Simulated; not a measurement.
Nudged elastic band run: H₉NSi₂

The input (input.yaml):

```yaml
crystal:
  periodic: [false, false, false]
  atoms:
    - { symbol: Si, position_ang: [0.37363, 0.091046, 0.096803] }
    - { symbol: Si, position_ang: [0.411628, 0.057231, 2.449639] }
    - { symbol: H, position_ang: [-0.956081, -0.158291, 3.011898] }
    - { symbol: H, position_ang: [1.296379, -1.022549, 2.982463] }
    - { symbol: H, position_ang: [0.906616, 1.357947, 2.993869] }
    - { symbol: H, position_ang: [1.774773, 0.263666, -0.385164] }
    - { symbol: "N", position_ang: [-0.575238, 1.34147, -0.658849] }
    - { symbol: H, position_ang: [-1.579673, 1.318979, -0.522943] }
    - { symbol: H, position_ang: [-0.241196, 2.295776, -0.574887] }
    - { symbol: H, position_ang: [-0.145022, -1.222384, -0.384066] }
    - { symbol: H, position_ang: [-3.615987, -0.160157, 0.536283] }
    - { symbol: H, position_ang: [-3.166128, -0.033232, 1.113055] }
basis:
  gaussian: { orbitals: "6-31G*" }
hamiltonian:
  xc: r2scan
  dispersion: d4
neb:
  order_check: false
  images: 7
  f_tol: 0.05
  max_iterations: 60
  final_atoms:
    - { symbol: Si, position_ang: [-0.34111802, -0.34839257, -0.98414395] }
    - { symbol: Si, position_ang: [-0.51350102, 0.49049144, 3.06738551] }
    - { symbol: H, position_ang: [-0.51070493, 0.25340322, 4.54299712] }
    - { symbol: H, position_ang: [0.3178867, -0.56330695, 2.43303338] }
    - { symbol: H, position_ang: [0.05866481, 1.84265731, 2.83133114] }
    - { symbol: H, position_ang: [0.91915178, -1.02051945, -0.56849145] }
    - { symbol: "N", position_ang: [-0.53285666, 1.08326534, -0.00944966] }
    - { symbol: H, position_ang: [-1.42642495, 1.56131182, -0.05864214] }
    - { symbol: H, position_ang: [0.21522663, 1.76879895, -0.01980321] }
    - { symbol: H, position_ang: [-0.26321187, -0.13839008, -2.46592045] }
    - { symbol: H, position_ang: [-1.51616666, -1.22006177, -0.71251369] }
    - { symbol: H, position_ang: [-1.92324482, 0.42024473, 2.60231841] }
  initial_path:
    images:
      - { positions_ang: [[0.37363, 0.091046, 0.096803], [0.411628, 0.057231, 2.449639], [-0.956081, -0.158291, 3.011898], [1.296379, -1.022549, 2.982463], [0.906616, 1.357947, 2.993869], [1.774773, 0.263666, -0.385164], [-0.575238, 1.34147, -0.658849], [-1.579673, 1.318979, -0.522943], [-0.241196, 2.295776, -0.574887], [-0.145022, -1.222384, -0.384066], [-3.615987, -0.160157, 0.536283], [-3.166128, -0.033232, 1.113055]] }
      - { positions_ang: [[0.2777516, 0.06647657, 0.07204571], [0.31144671, 0.04376416, 2.47914623], [-1.04281806, -0.2164836, 3.02575896], [1.22656466, -1.00135202, 2.9995546], [0.76257265, 1.35469566, 3.00714482], [1.67180411, 0.19275718, -0.41374734], [-0.64652961, 1.37660104, -0.64603966], [-1.65554338, 1.34765504, -0.61267016], [-0.26423719, 2.32140952, -0.6027041], [-0.28644666, -1.2155952, -0.40751939], [-3.13086269, -0.11809858, 0.54376369], [-2.74000115, -0.02232776, 1.21336763]] }
      - { positions_ang: [[0.1818732, 0.04190713, 0.04728842], [0.21126543, 0.03029731, 2.50865347], [-1.12955512, -0.27467621, 3.03961993], [1.15675033, -0.98015504, 3.01664621], [0.6185293, 1.35144431, 3.02042063], [1.56883522, 0.12184837, -0.44233068], [-0.71782121, 1.41173209, -0.63323032], [-1.73141376, 1.37633109, -0.70239733], [-0.28727838, 2.34704304, -0.63052119], [-0.42787131, -1.2088064, -0.43097277], [-2.64573838, -0.07604016, 0.55124438], [-2.31387431, -0.01142352, 1.31368026]] }
      - { positions_ang: [[0.0859948, 0.0173377, 0.02253113], [0.11108414, 0.01683047, 2.5381607], [-1.21629218, -0.33286881, 3.05348089], [1.08693599, -0.95895806, 3.03373781], [0.47448595, 1.34819297, 3.03369645], [1.46586633, 0.05093955, -0.47091402], [-0.78911282, 1.44686313, -0.62042099], [-1.80728414, 1.40500713, -0.79212449], [-0.31031957, 2.37267656, -0.65833829], [-0.56929597, -1.2020176, -0.45442616], [-2.16061406, -0.03398175, 0.55872507], [-1.88774746, -0.00051928, 1.41399289]] }
      - { positions_ang: [[-0.00988361, -0.00723174, -0.00222616], [0.01090285, 0.00336363, 2.56766793], [-1.30302924, -0.39106142, 3.06734186], [1.01712165, -0.93776109, 3.05082941], [0.33044259, 1.34494162, 3.04697227], [1.36289744, -0.01996926, -0.49949736], [-0.86040442, 1.48199417, -0.60761165], [-1.88315453, 1.43368317, -0.88185165], [-0.33336075, 2.39831008, -0.68615538], [-0.71072063, -1.1952288, -0.47787954], [-1.67548975, 0.00807667, 0.56620576], [-1.46162062, 0.01038496, 1.51430552]] }
      - { positions_ang: [[-0.09269221, -0.09252195, -0.24770561], [-0.12019811, 0.12514558, 2.69259732], [-1.10494816, -0.22994526, 3.43625567], [0.84231291, -0.84414755, 2.8963804], [0.26249815, 1.46937054, 2.99306199], [1.25196102, -0.27010681, -0.51674588], [-0.77851748, 1.38231197, -0.45807115], [-1.76897213, 1.46559033, -0.67604928], [-0.19621391, 2.2409323, -0.51956734], [-0.59884344, -0.93101912, -0.97488977], [-1.63565898, -0.29895794, 0.2465259], [-1.57702667, 0.1128499, 1.78630874]] }
      - { positions_ang: [[-0.17550081, -0.17781215, -0.49318506], [-0.25129908, 0.24692753, 2.81752672], [-0.90686708, -0.0688291, 3.80516949], [0.66750418, -0.75053402, 2.7419314], [0.1945537, 1.59379946, 2.9391517], [1.14102461, -0.52024436, -0.5339944], [-0.69663054, 1.28262976, -0.30853066], [-1.65478974, 1.4974975, -0.4702469], [-0.05906706, 2.08355452, -0.3529793], [-0.48696625, -0.66680944, -1.4719], [-1.5958282, -0.60599255, -0.07315396], [-1.69243272, 0.21531485, 2.05831197]] }
      - { positions_ang: [[-0.25830942, -0.26310236, -0.73866451], [-0.38240005, 0.36870948, 2.94245611], [-0.708786, 0.09228706, 4.1740833], [0.49269544, -0.65692049, 2.58748239], [0.12660925, 1.71822838, 2.88524142], [1.03008819, -0.7703819, -0.55124293], [-0.6147436, 1.18294755, -0.15899016], [-1.54060734, 1.52940466, -0.26444452], [0.07807979, 1.92617674, -0.18639125], [-0.37508906, -0.40259976, -1.96891022], [-1.55599743, -0.91302716, -0.39283383], [-1.80783877, 0.31777979, 2.33031519]] }
      - { positions_ang: [[-0.34111802, -0.34839257, -0.98414395], [-0.51350102, 0.49049144, 3.06738551], [-0.51070493, 0.25340322, 4.54299712], [0.3178867, -0.56330695, 2.43303338], [0.05866481, 1.84265731, 2.83133114], [0.91915178, -1.02051945, -0.56849145], [-0.53285666, 1.08326534, -0.00944966], [-1.42642495, 1.56131182, -0.05864214], [0.21522663, 1.76879895, -0.01980321], [-0.26321187, -0.13839008, -2.46592045], [-1.51616666, -1.22006177, -0.71251369], [-1.92324482, 0.42024473, 2.60231841]] }
```

Launched with:

```bash
$ dft run input.yaml --threads 1 --pin off --max-ram 2048MiB --backend cpu --events-out ev --progress --plain --runs-dir out
```

Output, in part (warnings, iteration lines, the closing report on the highest movable image, with atoms numbered from 0):

```
NEB end point (image 0): max|allowed force component| = 9.834e-3 eV/Å (the criterion of neb.relax_end_points is 1.000e-2)
NEB end point (image 8): max|allowed force component| = 2.941e-2 eV/Å (the criterion of neb.relax_end_points is 1.000e-2)
NEB iter   1: max|band force component| = 1.260e1 eV/Å  barrier→ = 7.6771 eV  barrier← = 7.9524 eV  Δτ_max = 0.2000 Å  (248 SCF iters)
NEB iter   2: max|band force component| = 5.490e0 eV/Å  barrier→ = 4.0889 eV  barrier← = 4.3642 eV  Δτ_max = 0.2000 Å  (197 SCF iters)
NEB iter   3: max|band force component| = 2.930e0 eV/Å  barrier→ = 2.7214 eV  barrier← = 2.9967 eV  Δτ_max = 0.1962 Å  (191 SCF iters)
NEB iter   4: max|band force component| = 1.306e0 eV/Å  barrier→ = 3.2624 eV  barrier← = 3.5377 eV  Δτ_max = 0.2000 Å  (190 SCF iters)
NEB iter   5: max|band force component| = 1.233e0 eV/Å  barrier→ = 3.5032 eV  barrier← = 3.7785 eV  Δτ_max = 0.1038 Å  (189 SCF iters)
NEB iter   6: max|band force component| = 1.648e0 eV/Å  barrier→ = 3.1176 eV  barrier← = 3.3929 eV  Δτ_max = 0.1037 Å  (187 SCF iters)
NEB iter   7: max|band force component| = 2.145e0 eV/Å  barrier→ = 2.6478 eV  barrier← = 2.9231 eV  Δτ_max = 0.0998 Å  (188 SCF iters)
NEB iter   8: max|band force component| = 2.196e0 eV/Å  barrier→ = 2.1396 eV  barrier← = 2.4149 eV  Δτ_max = 0.2000 Å  (189 SCF iters)
NEB iter   9: max|band force component| = 1.890e0 eV/Å  barrier→ = 2.8248 eV  barrier← = 3.1001 eV  Δτ_max = 0.1978 Å  (184 SCF iters)
NEB iter  10: max|band force component| = 3.241e0 eV/Å  barrier→ = 2.8336 eV  barrier← = 3.1089 eV  Δτ_max = 0.1002 Å  (187 SCF iters)
NEB iter  11: max|band force component| = 1.009e0 eV/Å  barrier→ = 3.0313 eV  barrier← = 3.3066 eV  Δτ_max = 0.2000 Å  (180 SCF iters)
NEB iter  12: max|band force component| = 2.176e0 eV/Å  barrier→ = 3.2801 eV  barrier← = 3.5554 eV  Δτ_max = 0.1028 Å  (189 SCF iters)
NEB iter  13: max|band force component| = 1.289e0 eV/Å  barrier→ = 3.1956 eV  barrier← = 3.4709 eV  Δτ_max = 0.0997 Å  (181 SCF iters)
NEB iter  14: max|band force component| = 1.029e0 eV/Å  barrier→ = 2.9944 eV  barrier← = 3.2697 eV  Δτ_max = 0.0997 Å  (181 SCF iters)
NEB iter  15: max|band force component| = 1.399e0 eV/Å  barrier→ = 2.7241 eV  barrier← = 2.9993 eV  Δτ_max = 0.0998 Å  (180 SCF iters)
NEB iter  16: max|band force component| = 1.269e0 eV/Å  barrier→ = 2.3769 eV  barrier← = 2.6522 eV  Δτ_max = 0.2000 Å  (187 SCF iters)
NEB iter  17: max|band force component| = 1.969e0 eV/Å  barrier→ = 2.0122 eV  barrier← = 2.2875 eV  Δτ_max = 0.1002 Å  (185 SCF iters)
NEB iter  18: max|band force component| = 8.674e-1 eV/Å  barrier→ = 1.6027 eV  barrier← = 1.8779 eV  CI = image 3  Δτ_max = 0.1988 Å  (179 SCF iters)
NEB iter  19: max|band force component| = 1.538e0 eV/Å  barrier→ = 1.6900 eV  barrier← = 1.9652 eV  CI = image 3  Δτ_max = 0.1980 Å  (181 SCF iters)
NEB iter  20: max|band force component| = 1.881e0 eV/Å  barrier→ = 2.1810 eV  barrier← = 2.4562 eV  CI = image 3  Δτ_max = 0.2000 Å  (182 SCF iters)
NEB iter  21: max|band force component| = 1.485e0 eV/Å  barrier→ = 2.5880 eV  barrier← = 2.8633 eV  CI = image 3  Δτ_max = 0.2000 Å  (187 SCF iters)
NEB iter  22: max|band force component| = 1.217e0 eV/Å  barrier→ = 2.5754 eV  barrier← = 2.8506 eV  CI = image 3  Δτ_max = 0.1809 Å  (181 SCF iters)
NEB iter  23: max|band force component| = 4.442e-1 eV/Å  barrier→ = 2.5795 eV  barrier← = 2.8548 eV  CI = image 3  Δτ_max = 0.0782 Å  (182 SCF iters)
NEB iter  24: max|band force component| = 2.642e-1 eV/Å  barrier→ = 2.5576 eV  barrier← = 2.8329 eV  CI = image 3  Δτ_max = 0.1139 Å  (183 SCF iters)
NEB iter  25: max|band force component| = 2.540e-1 eV/Å  barrier→ = 2.5503 eV  barrier← = 2.8256 eV  CI = image 3  Δτ_max = 0.0585 Å  (184 SCF iters)
NEB iter  26: max|band force component| = 1.285e-1 eV/Å  barrier→ = 2.5435 eV  barrier← = 2.8188 eV  CI = image 3  Δτ_max = 0.0604 Å  (178 SCF iters)
NEB iter  27: max|band force component| = 1.251e-1 eV/Å  barrier→ = 2.5405 eV  barrier← = 2.8157 eV  CI = image 3  Δτ_max = 0.0301 Å  (176 SCF iters)
NEB iter  28: max|band force component| = 1.068e-1 eV/Å  barrier→ = 2.5389 eV  barrier← = 2.8142 eV  CI = image 3  Δτ_max = 0.0301 Å  (178 SCF iters)
NEB iter  29: max|band force component| = 9.076e-2 eV/Å  barrier→ = 2.5382 eV  barrier← = 2.8135 eV  CI = image 3  Δτ_max = 0.0301 Å  (183 SCF iters)
NEB iter  30: max|band force component| = 7.132e-2 eV/Å  barrier→ = 2.5378 eV  barrier← = 2.8131 eV  CI = image 3  Δτ_max = 0.0301 Å  (178 SCF iters)
NEB iter  31: max|band force component| = 8.399e-2 eV/Å  barrier→ = 2.5375 eV  barrier← = 2.8128 eV  CI = image 3  Δτ_max = 0.0301 Å  (180 SCF iters)
NEB iter  32: max|band force component| = 8.086e-2 eV/Å  barrier→ = 2.5374 eV  barrier← = 2.8127 eV  CI = image 3  Δτ_max = 0.0301 Å  (172 SCF iters)
NEB iter  33: max|band force component| = 5.932e-2 eV/Å  barrier→ = 2.5374 eV  barrier← = 2.8127 eV  CI = image 3  Δτ_max = 0.0605 Å  (176 SCF iters)
NEB iter  34: max|band force component| = 6.394e-2 eV/Å  barrier→ = 2.5374 eV  barrier← = 2.8127 eV  CI = image 3  Δτ_max = 0.0301 Å  (163 SCF iters)
NEB iter  35: max|band force component| = 2.526e-2 eV/Å  barrier→ = 2.5374 eV  barrier← = 2.8127 eV  CI = image 3  Δτ_max = 0.0000 Å  (341 SCF iters)
Total energy: -17385.30333846 eV, -638.8981135066 hartree
Atom 0 at    -0.408212     0.160750     0.092638 Å, force    -0.001147     0.000005    -0.001370 eV/Å
Atom 1 at    -0.046944    -0.152098     2.656632 Å, force     0.000397     0.000561     0.000026 eV/Å
Atom 2 at    -1.013182    -0.676992     3.671328 Å, force     0.000265     0.000115    -0.000653 eV/Å
Atom 3 at     1.116563    -1.078411     2.575068 Å, force     0.000221     0.000119     0.000146 eV/Å
Atom 4 at     0.420828     1.187841     3.111277 Å, force     0.000034    -0.000239     0.000677 eV/Å
Atom 5 at     1.071040     0.501852     0.186409 Å, force     0.000326     0.000102     0.001092 eV/Å
Atom 6 at    -0.825772     1.485370    -0.907497 Å, force     0.001069    -0.001508     0.001272 eV/Å
Atom 7 at    -1.763024     1.695584    -1.227765 Å, force    -0.000850     0.000291    -0.000568 eV/Å
Atom 8 at    -0.128620     2.171474    -1.173224 Å, force     0.000560     0.001071    -0.000988 eV/Å
Atom 9 at    -0.467426    -1.295977    -0.204436 Å, force    -0.000977     0.000564     0.000096 eV/Å
Atom 10 at    -2.075356     0.081922     0.485384 Å, force    -0.000287    -0.000487    -0.000274 eV/Å
Atom 11 at    -1.396193     0.048187     1.392287 Å, force     0.000390    -0.000593     0.000542 eV/Å
Dipole moment:    -0.121800     0.262140    -0.154268 e Å
```

It converged. Neighbouring images differ by up to 2.3 eV, so the band resolves the path poorly. A vibrational analysis at the climbing image gives one clearly imaginary mode, 1370i cm⁻¹: a first-order saddle point. The orbitals stay closed-shell, which can raise the energy where a bond breaks towards radicals; this wasn't checked here.

Final band (atoms are numbered from 1 in the order of the input):

```csv
image,path coordinate (Å),energy (eV),Si1–Si2 (Å),H11–H12 (Å),Si1–H11 (Å)
0,0.00,0.00,2.35,0.74,4.02
1,1.11,0.05,2.36,0.74,3.25
2,2.22,0.51,2.38,0.75,2.51
3,3.32,2.54,2.61,1.13,1.71
4,5.02,0.19,3.44,1.93,1.49
5,6.72,-0.17,4.14,2.83,1.49
6,8.42,-0.17,4.38,3.12,1.49
7,10.12,-0.20,4.29,3.29,1.49
8,11.82,-0.28,4.14,3.72,1.49
```

Run time: 5.7 min on 1 thread of AMD EPYC 9R45 96-Core Processor (Zen 5), on a shared host, peak memory 0.16 GiB.
